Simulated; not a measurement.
SiSe₂ (Ibam, No. 72) was calculated with r²SCAN0 (PAW).

Run with plane-wave cutoff 520 eV, 6×6×6 k mesh, Fermi–Dirac smearing 0.01 eV, scalar-relativistic PAW data made under PBE.

Cell (relaxed with PBEsol):

```cif
data_Se8Si4
_chemical_formula_sum 'Si4 Se8'
_space_group_name_H-M_alt 'Ibam'
_space_group_IT_number 72
_space_group_name_Hall '-I 2 2c'
_cell_length_a 6.29797
_cell_length_b 9.30663
_cell_length_c 5.85608
_cell_angle_alpha 90.000
_cell_angle_beta 90.000
_cell_angle_gamma 90.000
loop_
_atom_site_label
_atom_site_type_symbol
_atom_site_symmetry_multiplicity
_atom_site_Wyckoff_symbol
_atom_site_fract_x
_atom_site_fract_y
_atom_site_fract_z
_atom_site_occupancy
Si1 Si 4 a 0.00000 0.00000 0.25000 1
Se1 Se 8 j 0.20526 0.12822 0.00000 1
```
(The calculation used a cell of 6 atoms; values per cell refer to that cell.)

**Question.** Estimate the band gap, smallest direct gap on the k points sampled and direct gap at Γ that the calculation returns.

**Answer.** 
- band gap: 3.57 eV (on the SCF k mesh) (indirect)
- smallest direct gap on the k points sampled: 3.64 eV
- direct gap at Γ: 5.12 eV

Note: cell and atoms aren't relaxed at this level (largest force component 0.35 eV/Å, pressure -1.0 GPa).

Spin–orbit coupling is not included.

The result took about 11 core-minutes (a rough figure).

The program is an electronic-structure code.
